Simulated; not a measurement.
Geometry optimisation, RKS PBE0-D4/STO-3G.

Input file:

```yaml
crystal:
  periodic: [false, false, false]
  atoms:
    - { symbol: C, position_ang: [-0.1633, 0.3658, -1.827] }
    - { symbol: O, position_ang: [0.0101, -0.6263, -0.8417] }
    - { symbol: H, position_ang: [0.7292, 0.359, -2.4462] }
    - { symbol: H, position_ang: [-0.2822, 1.3567, -1.3811] }
    - { symbol: H, position_ang: [-1.029, 0.1503, -2.4529] }
    - { symbol: H, position_ang: [-0.7906, -0.6681, -0.2881] }
    - { symbol: O, position_ang: [1.1946, -0.1581, 1.5101] }
    - { symbol: C, position_ang: [0.081, -0.1585, 2.1902] }
    - { symbol: O, position_ang: [-1.02, -0.3159, 1.7348] }
    - { symbol: H, position_ang: [0.9995, -0.3264, 0.5421] }
    - { symbol: H, position_ang: [0.2707, 0.0215, 3.2598] }
basis:
  gaussian: { orbitals: STO-3G }
hamiltonian:
  xc: pbe0
  dispersion: d4
relax:
  f_tol: 0.02
  max_steps: 40
scf:
  lower_state_search: "off"
output:
  orbitals: {}
```

Launched with:

```bash
$ dft run input.yaml --threads 1 --pin off --max-ram 2048MiB --backend cpu --events-out ev --progress --plain --runs-dir out
```

Where does it end, and by what steps?

The forces met the threshold. Limits of this set-up: minimal basis. After 10 steps the energy has fallen by 1.336 eV; H6 moved furthest, 0.48 Å. Joined: O2–H10.

```tsv
step	energy less start (eV)	largest force component (eV/Å)	accepted
0	0.0000	5.150	yes
1	-0.8431	1.599	yes
2	-1.1192	1.682	yes
3	-1.0725	2.356	no
4	-1.2725	0.893	yes
5	-1.3131	0.451	yes
6	-1.3300	0.325	yes
7	-1.3356	0.052	yes
8	-1.3358	0.042	yes
9	-1.3359	0.023	yes
10	-1.3360	0.003	yes
```

```xyz
11
Properties=species:S:1:pos:R:3
C -0.107 0.344 -1.582
O 0.077 -0.776 -0.673
H 0.760 0.418 -2.262
H -0.213 1.310 -1.049
H -1.014 0.184 -2.191
H -0.717 -0.661 0.184
O 1.235 -0.089 1.251
C 0.085 -0.087 1.890
O -1.071 -0.395 1.340
H 0.877 -0.449 0.123
H 0.088 0.200 2.969
```

Whether the end is a true minimum wasn't checked by a vibrational analysis.

Time of the run: 16 s on 1 thread of Arm Neoverse V2 (shared host), peak memory 0.096 GiB.
